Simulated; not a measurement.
**CH2BN (BH2(CN)): levels of theory compared**

We compute a comparison of 6 runs (CAM-B3LYP/STO-3G, SVWN5/STO-3G, revPBE/STO-3G, MP2/STO-3G, BCCD(T)/STO-3G, UCCSD(T)/STO-3G) of CH2BN (BH2(CN)). 

The calculation is run with an electronic-structure code.

78 further runs of the same task are left out: 10 that didn't finish, 68 set aside as unsound or not needed.

## 1. The system as given

CH2BN: 5 atoms, total charge 0, spin state singlet. SMILES: `[H]B([H])C#N`. The N5–C4 distance was set to 1.724 Å, away from the relaxed value.

Bond lengths: B1–C4 1.511 Å, C4–N5 1.724 Å, B1–H2 1.166 Å, B1–H3 1.166 Å. Angles: B1–C4–N5 180.0°, H2–B1–C4 118.9°, H3–B1–C4 118.9°, H2–B1–H3 122.2°.

## 2. A single-point energy at CAM-B3LYP/STO-3G (run 1)

molecule.yaml

```yaml
basis:
  gaussian:
    orbitals: STO-3G
crystal:
  periodic: [false, false, false]
  atoms:
    - {symbol: B, position_ang: [0.590246, 1.025745, 0.016375]}
    - {symbol: H, position_ang: [1.755366, 1.004175, 0.066195]}
    - {symbol: H, position_ang: [-0.011764, 2.024185, -0.019095]}
    - {symbol: C, position_ang: [-0.164164, -0.283425, -0.004175]}
    - {symbol: "N", position_ang: [-1.023660, -1.777940, -0.027800]}
hamiltonian:
  xc: {name: CAM-B3LYP}
accuracy: high
```

Command:

```
$ dft run molecule.yaml --threads 1 --pin off --max-ram 2610MiB --events-out events.jsonl --progress --plain --runs-dir runs
```

The log of the run:

```text
Warning: RAYON_NUM_THREADS=1 ignored (pool sized by the plan → 1); use --threads N
Functional definition: CAM-B3LYP
  name "CAM-B3LYP"
  parameter alpha = 0.19
  parameter beta = 0.46
  parameter omega = 0.33/bohr
  parameter ac = 0.81
  exchange = (1 - alpha - beta)*b88_x + beta*b88_x_sr(omega) + alpha*exact_x + beta*exact_x_lr(omega)
  correlation = (1 - ac)*vwn5_c + ac*lyp_c
288 factors; integrals over basis functions are off by at most 1.7e-8 eV
166 factors; integrals over basis functions are off by at most 1.6e-9 eV
mean field evaluation 1: about -3177.5163 eV, gradient 5.1e1 eV
mean field evaluation 2: about -3126.5806 eV, gradient 1.0e2 eV
mean field evaluation 4: about -3173.7859 eV, gradient 6.2e1 eV
mean field evaluation 8: about -3184.6883 eV, gradient 4.4e-1 eV
mean field -3184.68961282 eV, -117.0351846111 hartree, gradient 3.7e-8 eV, S^2 0.000000; 0 other end points of the search recorded, 0 dependent functions left out
reference -3184.68962525 eV, -117.0351850677 hartree; 10, 10 occupied and 7, 7 virtual orbitals, 288 factors
Total energy: -3184.68962525 eV, -117.0351850677 hartree
```

Wall time 0.99 s (1 thread of Arm Neoverse V2, shared host); peak memory 0.09 GiB.

## 3. The energy at SVWN5/STO-3G (run 2)

input.yaml

```yaml
basis:
  gaussian:
    orbitals: STO-3G
crystal:
  periodic: [false, false, false]
  atoms:
    - {symbol: B, position_ang: [0.590246, 1.025745, 0.016375]}
    - {symbol: H, position_ang: [1.755366, 1.004175, 0.066195]}
    - {symbol: H, position_ang: [-0.011764, 2.024185, -0.019095]}
    - {symbol: C, position_ang: [-0.164164, -0.283425, -0.004175]}
    - {symbol: "N", position_ang: [-1.023660, -1.777940, -0.027800]}
magnetization:
  spin_polarized: false
accuracy: high
hamiltonian:
  xc: {name: SVWN5}
```

Command:

```
$ dft run input.yaml --threads 1 --pin off --max-ram 2610MiB --events-out events.jsonl --progress --plain --runs-dir runs
```

The log of the run:

```text
Warning: RAYON_NUM_THREADS=1 ignored (pool sized by the plan → 1); use --threads N
Functional definition: SVWN5
  name "SVWN5"
  exchange = slater_x
  correlation = vwn5_c
288 factors; integrals over basis functions are off by at most 1.7e-8 eV
mean field evaluation 1: about -3156.6797 eV, gradient 2.1e1 eV
mean field evaluation 2: about -3106.1667 eV, gradient 1.0e2 eV
mean field evaluation 4: about -3142.7634 eV, gradient 6.9e1 eV
mean field evaluation 8: about -3157.6522 eV, gradient 8.1e-4 eV
mean field evaluation 16: about -3153.0430 eV, gradient 2.3e0 eV
mean field -3157.65215947 eV, -116.0415765269 hartree, gradient 2.7e-8 eV, S^2 0.000000; 1 other end points of the search recorded, 0 dependent functions left out
reference -3157.65216105 eV, -116.0415765852 hartree; 10, 10 occupied and 7, 7 virtual orbitals, 288 factors
Total energy: -3157.65216105 eV, -116.0415765852 hartree
```

Run time: 0.65 s. Hardware: 1 thread of Arm Neoverse V2, shared host.

Runs 3 to 5 aren't shown in full; the table further down has their settings and results.

## 4. A single-point energy at UCCSD(T)/STO-3G (run 6)

in.yaml

```yaml
crystal:
  periodic: [false, false, false]
  atoms:
    - {symbol: B, position_ang: [0.590246, 1.025745, 0.016375]}
    - {symbol: H, position_ang: [1.755366, 1.004175, 0.066195]}
    - {symbol: H, position_ang: [-0.011764, 2.024185, -0.019095]}
    - {symbol: C, position_ang: [-0.164164, -0.283425, -0.004175]}
    - {symbol: "N", position_ang: [-1.023660, -1.777940, -0.027800]}
basis:
  gaussian:
    orbitals: STO-3G
magnetization:
  spin_polarized: true
  initial_magnetization: 0
correlation:
  method: ccsd_t
  frozen_orbitals: {B: 1, C: 1, H: 0, "N": 1}
accuracy: high
scf:
  omitted_lower_state_checks: [cluster_reference, increment]
```

Command:

```
$ dft run in.yaml --threads 1 --pin off --max-ram 2610MiB --events-out events.jsonl --progress --plain --runs-dir runs
```

The log of the run:

```text
Warning: RAYON_NUM_THREADS=1 ignored (pool sized by the plan → 1); use --threads N
[... 16 lines left out ...]
3 core orbitals not correlated: weight in the atoms' cores, before any rotation towards them, 1.000 or more for the frozen orbitals, at most 0.000 for the correlated occupied ones
[... 51 lines left out ...]
Total energy: -3174.57291088 eV, -116.6634026721 hartree
Checks for a lower state left out: cluster_reference, increment
```

Run time: 0.43 s. Hardware: 1 thread of Arm Neoverse V2, shared host.

## 5. Overview of the runs

```csv
run,level,frozen core orbitals,energy (Eh),wall time
1,CAM-B3LYP/STO-3G,–,-117.035185,0.99 s
2,SVWN5/STO-3G,–,-116.041577,0.65 s
3,revPBE/STO-3G,–,-117.149843,0.83 s
4,MP2/STO-3G,3,-116.518444,0.14 s
5,BCCD(T)/STO-3G,3,-116.672051,0.2 s
6,UCCSD(T)/STO-3G,3,-116.663403,0.43 s
```

## 6. What came out

| quantity | value |
| --- | --- |
| run 6: total energy | -116.66340 Eh |
| run 6: correlation energy (3 core orbitals frozen) | -127.0 mEh |
| run 6: (T) correction | -3.87 mEh |
| run 6: ⟨S²⟩ of the reference determinant | 2.125 |
| run 6: T1 diagnostic | 0.070 |

What this shows: Totals of different functionals can't be ranked against each other. In runs 4, 5 the log says that unrestricted orbitals would lower the reference, so the values rest on an unstable closed-shell determinant (other closed-shell runs at this shape may share the fault). In runs 1, 2, 3, 4, 5, 6 the basis is minimal, so the values are rough. Spin contamination of the reference: run 6 ⟨S²⟩ = 2.12. Where it is this large, the reference is a mixture of spin states, and values that rest on it are in doubt. All runs together took 3.2 s, the longest 0.99 s.
